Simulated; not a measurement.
Reaction: HCl (chlorane, SMILES Cl) → HCl+ (parent SMILES Cl, doublet) + e-
Each species at its own B3LYP-D3(BJ)/def2-TZVP minimum.

Quantity: adiabatic ionisation energy (0 K, harmonic B3LYP-D3(BJ) zero-point energies), in eV. UHF or UKS for unpaired electrons; spin-orbit terms are left out: they stabilise the ²Π ground state of HCl+ and would lower every computed value here by an amount comparable to the misses, so the order of nearness partly rests on their absence. CBS(X,Y): correlation extrapolated as X^-3, Hartree-Fock from the larger set (Q,5: extrapolated as (X+1)exp(-9√X)). A bracket is a step between two methods taken in the basis named. Functionals run without relativity, which enters their misses. Double hybrids freeze cores in their MP2 part. 'core' is core correlation in cc-pwCVTZ (1s frozen past Ne), 'X2C' scalar relativity in cc-pVTZ-DK, both at CCSD(T). Full CI freezes restricted core orbitals, also for open shells; the composite that ends in it estimates full CI at the basis-set limit.

Measured: 12.74 eV (CCCBDB table in ASE).

Task: How far off this value is PBE/def2-TZVPD, in which direction, and which of these levels come nearer: r2SCAN/def2-TZVPD, B3LYP/def2-TZVPD, PBE0/def2-TZVPD, wB97M-V/def2-TZVPD, B2PLYP/def2-TZVPD, CCSD(T)/CBS(cc-pV(Q+d)Z,cc-pV(5+d)Z) + core + X2C, and the composite that adds the steps to CCSDT(Q) and full CI to it?

Result: PBE gives 12.67 eV, 0.07 eV below it. Errors of the others: r2SCAN/def2-TZVPD -0.07; B3LYP/def2-TZVPD -0.01; PBE0/def2-TZVPD -0.08; wB97M-V/def2-TZVPD -0.04; B2PLYP/def2-TZVPD -0.11; CCSD(T)/CBS(cc-pV(Q+d)Z,cc-pV(5+d)Z) + core + X2C 0.05; CCSD(T)/CBS(cc-pV(Q+d)Z,cc-pV(5+d)Z) + [CCSDT(Q) - CCSD(T)]/cc-pV(5+d)Z + [FCI - CCSDT(Q)]/cc-pV(D+d)Z + core + X2C 0.04 eV. Nearer than PBE: B3LYP/def2-TZVPD, wB97M-V/def2-TZVPD, CCSD(T)/CBS(cc-pV(Q+d)Z,cc-pV(5+d)Z) + core + X2C, CCSD(T)/CBS(cc-pV(Q+d)Z,cc-pV(5+d)Z) + [CCSDT(Q) - CCSD(T)]/cc-pV(5+d)Z + [FCI - CCSDT(Q)]/cc-pV(D+d)Z + core + X2C.
